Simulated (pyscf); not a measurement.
H₂P–GeH₃ → HP=GeH₂ + H₂, an elimination (singlet surface; H–P, Ge–H broken, H–H formed). Single points on ωB97X-D3(BJ)/def2-SVP structures (PySCF, gas phase). Energies in kJ/mol from the reactant's lowest minimum found.

Small-basis levels: PySCF, no dispersion term, spherical d functions. AM1 to PM7: differences of heats of formation from MOPAC, which are fitted to 298 K values and so differ in kind from electronic energies by zero-point and thermal terms. GFN2-xTB: tblite. 

```
level                   barrier  reaction energy
----------------------  -------  ---------------
HF/STO-3G                     …           +329.3
HF/3-21G                  387.0           +154.9
MP2/6-31G*+LANL2DZ        366.6           +120.6
SVWN5/6-31G*+LANL2DZ      297.2           +156.8
BP86/6-31G*+LANL2DZ       311.7           +130.5
M06-2X/6-31G*+LANL2DZ     342.9           +147.0
PBE/def2-SVP              271.3           +142.9
GFN2-xTB                  290.4           +171.5
PM3                       265.1            +59.0
ωB97M-D3(BJ)/def2-TZVP        …           +153.1
```

Q: What belongs in the gaps?

A: 
- HF/STO-3G, barrier: 696.9
- ωB97M-D3(BJ)/def2-TZVP, barrier: 302.8

Against the last row the barrier runs from -37.7 (PM3) to +394.1 kJ/mol (HF/STO-3G). ωB97M-D3(BJ)/def2-TZVP has limits of its own. At the saddle there is also a short Ge–H contact that neither side keeps. The same reactants have a lower exit, to H₂P–GeH: [singlet] + H₂ (barrier +222.5 kJ/mol at ωB97M-D3(BJ)/def2-TZVP, against +302.8 kJ/mol here). This is the saddle that the search found; another between the same sides may lie lower. In the def2 sets elements up to Kr have no core potential.
